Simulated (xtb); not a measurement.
**C2H2N2O (SMILES c1conn1) at GFN0-xTB**

What is the vertical singlet–triplet gap of C2H2N2O at GFN0-xTB? 

The results are computed with xtb 6.7.1.

14 further runs of the same task are left out: 14 set aside as unsound or not needed.

**1. The structure to begin with**

The species is C2H2N2O (7 atoms), meant as a singlet with charge 0. SMILES: `c1conn1`. Geometry: relaxed at GFN2-xTB.

Bond lengths: C1–C2 1.369 Å, C2–O3 1.330 Å, O3–N4 1.369 Å, C1–N5 1.356 Å, N4–N5 1.246 Å, C1–H6 1.068 Å, C2–H7 1.069 Å. Angles: C1–C2–O3 107.3°, C2–C1–N5 106.0°, C2–O3–N4 106.9°, O3–N4–N5 109.7°, C1–N5–N4 110.1°, C1–C2–H7 134.0°, O3–C2–H7 118.7°, C2–C1–H6 131.2°, N5–C1–H6 122.7°.

**2. Energy and forces at GFN0-xTB**

coord

```
$coord angs
    -0.4728300     0.6469500     0.1251400  C
     0.4889000    -0.1943200     0.6154400  C
     0.7414800    -1.0979400    -0.3274900  O
    -0.0700600    -0.8011900    -1.3889500  N
    -0.7620300     0.1993300    -1.1212900  N
    -0.9514300     1.4975500     0.5588000  H
     1.0259700    -0.2503900     1.5383500  H
$end
```

The run is started by

```bash
$ xtb coord --grad --gfn0 --json -c 0 > out.txt
```

Standard output, cut to the lines that bear on the results:

```text
* xtb version 6.7.1
[...]
[WARNING] Please study the warnings concerning your input carefully
-1- prog_main_parseArguments: The use of '--gfn0' is discouraged, please use '--gfn 0' next time
########################################################################
[...]
          :  # basis functions                  24          :
[...]
          :  # electrons                        26          :
[...]
 Zeroth order Hamiltonian       ...        0 min,  0.000 sec ( 12.987%)
[...]
         ::                     SUMMARY                     ::
         :::::::::::::::::::::::::::::::::::::::::::::::::::::
         :: total energy             -14.415343522014 Eh    ::
         :: gradient norm              0.079130695661 Eh/a0 ::
         :: HOMO-LUMO gap              3.978443376940 eV    ::
         ::.................................................::
         :: H0 energy                -14.493590464592 Eh    ::
         :: repulsion energy           0.144447014997 Eh    ::
         :: electrostat energy        -0.027577426712 Eh    ::
         :: -> Gsolv                   0.000000000000 Eh    ::
         ::    -> Gsasa                0.000000000000 Eh    ::
         ::    -> Gshift               0.000000000000 Eh    ::
         :: dispersion energy         -0.001594625220 Eh    ::
         :: short-range corr.         -0.037028020487 Eh    ::
         :: add. restraining           0.000000000000 Eh    ::
         :: total charge              -0.000000000000 e     ::
         :::::::::::::::::::::::::::::::::::::::::::::::::::::
[...]
        13        2.0000           -0.4288186             -11.6687 (HOMO)
        14                         -0.2826135              -7.6903 (LUMO)
[...]
     #   Z          covCN         q      C6AA      α(0)
     1   6 C        2.981     0.210    24.828     8.148
     2   6 C        2.961     0.036    28.640     8.751
     3   8 O        1.812    -0.066    15.210     5.278
     4   7 N        2.143    -0.066    22.431     7.064
     5   7 N        2.004    -0.316    28.571     7.961
     6   1 H        0.927     0.090     1.881     2.145
     7   1 H        0.927     0.111     1.689     2.032
[...]
     #   Z sym  total        # sym  WBO       # sym  WBO       # sym  WBO
 ---------------------------------------------------------------------------
     1   6 C    3.950 --     2 C    1.531     5 N    1.288     6 H    0.971
                             4 N    0.108
     2   6 C    3.959 --     1 C    1.531     3 O    1.340     7 H    0.969
     3   8 O    2.798 --     2 C    1.340     4 N    1.215     5 N    0.172
     4   7 N    2.958 --     5 N    1.510     3 O    1.215     1 C    0.108
     5   7 N    3.002 --     4 N    1.510     1 C    1.288     3 O    0.172
     6   1 H    0.993 --     1 C    0.971
     7   1 H    0.995 --     2 C    0.969
 ---------------------------------------------------------------------------
[...]
          | TOTAL ENERGY              -14.415343522014 Eh   |
          | GRADIENT NORM               0.079130695661 Eh/α |
          | HOMO-LUMO GAP               3.978443376940 eV   |
           -------------------------------------------------
[...]
```

Standard error:

```text
normal termination of xtb
```

It took 0.038 s on 1 thread of Intel Xeon Platinum 8259CL at 2.50GHz (Skylake/Cascade Lake), shared host.

**3. The triplet at the same level**

.CHRG

```
0
```

.UHF

```
2
```

input.xyz

```xyz
7

C     -0.47283     0.64695     0.12514
C      0.48890    -0.19432     0.61544
O      0.74148    -1.09794    -0.32749
N     -0.07006    -0.80119    -1.38895
N     -0.76203     0.19933    -1.12129
H     -0.95143     1.49755     0.55880
H      1.02597    -0.25039     1.53835
```

The run is started by

```bash
$ xtb input.xyz --grad --gfn 0 | tee out.txt
```

Standard output, cut to the lines that bear on the results:

```text
* xtb version 6.7.1
[...]
          :  # basis functions                  24          :
[...]
          :  # electrons                        26          :
[...]
 Zeroth order Hamiltonian       ...        0 min,  0.000 sec ( 13.126%)
[...]
         ::                     SUMMARY                     ::
         :::::::::::::::::::::::::::::::::::::::::::::::::::::
         :: total energy             -14.269143381874 Eh    ::
         :: gradient norm              0.171592500326 Eh/a0 ::
         :: HOMO-LUMO gap              1.708153728743 eV    ::
         ::.................................................::
         :: H0 energy                -14.347390324452 Eh    ::
         :: repulsion energy           0.144447014997 Eh    ::
         :: electrostat energy        -0.027577426712 Eh    ::
         :: -> Gsolv                   0.000000000000 Eh    ::
         ::    -> Gsasa                0.000000000000 Eh    ::
         ::    -> Gshift               0.000000000000 Eh    ::
         :: dispersion energy         -0.001594625220 Eh    ::
         :: short-range corr.         -0.037028020487 Eh    ::
         :: add. restraining           0.000000000000 Eh    ::
         :: total charge              -0.000000000000 e     ::
         :::::::::::::::::::::::::::::::::::::::::::::::::::::
[...]
        14        1.0000           -0.2826135              -7.6903 (HOMO)
        15                         -0.2198400              -5.9822 (LUMO)
[...]
     #   Z          covCN         q      C6AA      α(0)
     1   6 C        2.981     0.210    24.828     8.148
     2   6 C        2.961     0.036    28.640     8.751
     3   8 O        1.812    -0.066    15.210     5.278
     4   7 N        2.143    -0.066    22.431     7.064
     5   7 N        2.004    -0.316    28.571     7.961
     6   1 H        0.927     0.090     1.881     2.145
     7   1 H        0.927     0.111     1.689     2.032
[...]
          | TOTAL ENERGY              -14.269143381874 Eh   |
          | GRADIENT NORM               0.171592500326 Eh/α |
          | HOMO-LUMO GAP               1.708153728743 eV   |
           -------------------------------------------------
[...]
```

Standard error:

```text
normal termination of xtb
```

Run time: 0.038 s. Hardware: 1 thread of Intel Xeon Platinum 8259CL at 2.50GHz (Skylake/Cascade Lake), shared host.

**4. Summary of results**

At GFN0-xTB:

| quantity | value |
| --- | --- |
| singlet: total energy | -14.41534 Eh |
| singlet: dipole moment | 5.25 D |
| singlet: HOMO energy | -11.67 eV |
| singlet: LUMO energy | -7.69 eV |
| singlet: HOMO–LUMO gap | 3.98 eV |
| singlet: dispersion energy | -4.19 kJ/mol |
| singlet: largest force on an atom | 2.911 eV/Å |
| singlet: mean polarisability (D4 model) | 41.4 bohr³ |
| triplet: total energy | -14.26914 Eh |
| triplet: dipole moment | 7.28 D |
| triplet: HOMO energy (partly filled) | -7.69 eV |
| triplet: LUMO energy | -5.98 eV |
| triplet: dispersion energy | -4.19 kJ/mol |
| triplet: largest force on an atom | 6.470 eV/Å |
| triplet: mean polarisability (D4 model) | 41.4 bohr³ |
| vertical energy of the triplet above the singlet | 3.978 eV |

**Reading.** The method runs without spin polarisation, so open shells lack the exchange term that lowers high spin: such gaps come out too high and can have the wrong sign. The largest force (singlet) is 2.91 eV/Å: the shape isn't a stationary point for this species at this level. At this shape the triplet lies 3.98 eV (92 kcal/mol) above the singlet.
